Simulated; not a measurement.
1T (CdI2-type) ZrSe₂ was calculated with HSE06-D3(BJ) (plane waves, PAW).

Numerical settings: plane-wave cutoff 520 eV, 6×6×4 k mesh (along the axes of the cell as run), finite displacements, scalar-relativistic PAW data made under PBE.

Computed at the level's own relaxed cell.

Harmonic phonon frequencies (cm⁻¹; i marks an imaginary mode; at Γ without the LO shift):

```tsv
q point	frequencies
Γ	0 0 0 110 110 153 153 207 267
M	72 97 110 142 149 179 183 198 273
A	33 33 62 115 115 150 150 197 282
```

No imaginary mode appears at these points.

Note: the dispersion coefficients are held fixed in the derivatives; the run passed through a metallic state, so it can have ended on another state than the lowest.

The program is a first-principles code.
